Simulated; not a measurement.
**What a trial cell of ScS₃ relaxes into**

All numbers below come from an electronic-structure code, DFT PBE, scalar-relativistic, plane waves, PAW. Cutoff 420 eV, Γ-centred k mesh, Gaussian smearing, no spin polarisation in the final step.

A relaxed cell is given with its space group left out.

```yaml
crystal:
  lattice:
    - [4.09646, 0.00000, 0.00000]
    - [0.00000, 4.09646, 0.00000]
    - [0.00000, 0.00000, 4.09646]
  atoms:
    - { symbol: Sc, position: [0.00000, 0.00000, 0.00000] }
    - { symbol: S, position: [0.00000, 0.50000, 0.50000] }
    - { symbol: S, position: [0.50000, 0.00000, 0.50000] }
    - { symbol: S, position: [0.50000, 0.50000, 0.00000] }
```

Energies over the elements count from the elements' standard structures at the same level, with no empirical corrections.

**Question.** What space group does it have?

**Answer.** Pm-3m (No. 221). Conventional cell: a = 4.096 Å. Sc has 12 S at 2.90 Å; S is coordinated by 4 Sc at 2.90 Å and 8 S at 2.90 Å.

**Question.** What is its formation energy per atom?

**Answer.** -0.28 eV/atom.

**Question.** Is it a metal?

**Answer.** Yes, bands cross the Fermi level on the 12×12×12 mesh.

The final run used a 12×12×12 mesh on its 4-atom cell and 0.10 eV smearing. For metals, differences of a few meV/atom aren't resolved. The cell came from a trial start, so ScS₃ may not exist in this structure.

Cost: 3 runs of about 0.31 core-minutes in all, on Arm Neoverse V2 (shared hosts).